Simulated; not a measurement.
The input, for the program:

```yaml
crystal:
  periodic: [false, false, false]
  atoms:
    - {symbol: P, position_ang: [0.086221, 0.000000, 0.000000]}
    - {symbol: H, position_ang: [0.305332, 0.000000, -2.862268]}
    - {symbol: H, position_ang: [-1.630112, 2.037546, 0.000000]}
    - {symbol: H, position_ang: [-1.630112, -2.037546, 0.000000]}
    - {symbol: H, position_ang: [0.305332, 0.000000, 2.862268]}
basis:
  gaussian: {orbitals: cc-pVDZ}
total_charge: 1
magnetization: {spin_polarized: true, initial_magnetization: 0}
correlation: {method: mp2, electrons: outside_noble_gas}
```

```sh
$ dft run in.yaml --threads 1 --pin off --events-out ev --progress --plain --max-ram 2393MiB
```

(1) What does the program do with this input?

Results:

(1) Converged. The input was made wrong on purpose (coordinates in the wrong unit), so the run isn't a sound calculation of what was asked.
```
368 factors; integrals over basis functions are off by at most 3.9e-4 eV
mean field evaluation 1: about -9304.2597 eV, gradient 1.9e1 eV
mean field evaluation 2: about -9304.2722 eV, gradient 1.9e1 eV
mean field evaluation 4: about -9308.2055 eV, gradient 1.1e0 eV
mean field evaluation 8: about -9308.2660 eV, gradient 9.6e-2 eV
mean field evaluation 16: about -9308.8082 eV, gradient 3.5e0 eV
mean field evaluation 32: about -9315.6275 eV, gradient 1.9e-2 eV
mean field evaluation 64: about -9315.6141 eV, gradient 1.1e-5 eV
mean field evaluation 96: about -9304.2597 eV, gradient 1.9e1 eV
mean field evaluation 128: about -9306.1948 eV, gradient 1.5e1 eV
mean field evaluation 160: about -9315.5956 eV, gradient 4.6e-6 eV
mean field evaluation 192: about -9313.1584 eV, gradient 1.3e1 eV
mean field evaluation 224: about -9315.0820 eV, gradient 1.0e-6 eV
mean field evaluation 256: about -9315.2338 eV, gradient 1.0e-2 eV
mean field evaluation 288: about -9314.6134 eV, gradient 5.7e-1 eV
mean field evaluation 320: about -9315.6661 eV, gradient 3.7e0 eV
mean field evaluation 352: about -9315.5994 eV, gradient 1.7e-1 eV
mean field evaluation 384: about -9307.8434 eV, gradient 1.2e1 eV
mean field evaluation 416: about -9310.0014 eV, gradient 5.5e0 eV
mean field evaluation 448: about -9308.2225 eV, gradient 6.1e-1 eV
mean field -9316.03433326 eV, -342.3579471124 hartree, gradient 2.4e-6 eV, S^2 2.793631; 28 other end points of the search recorded, 0 dependent functions left out
5 core orbitals not correlated: weight in the atoms' cores, before any rotation towards them, 1.000 or more for the frozen orbitals, at most 0.000 for the correlated occupied ones
reference -9316.03433326 eV, -342.3579471124 hartree; 4, 4 occupied and 29, 29 virtual orbitals, 368 factors
second order -1.52323637 eV of doubles, -0.00000000 eV of singles
Total energy: -9317.55756963 eV, -342.4139250165 hartree
```

Time and hardware: a run of the MP2/cc-pVDZ calculation behind this (5 atoms in its input) took 1.9 s of wall time on one thread of Arm Neoverse V2. The host was shared, and the program was a development build.
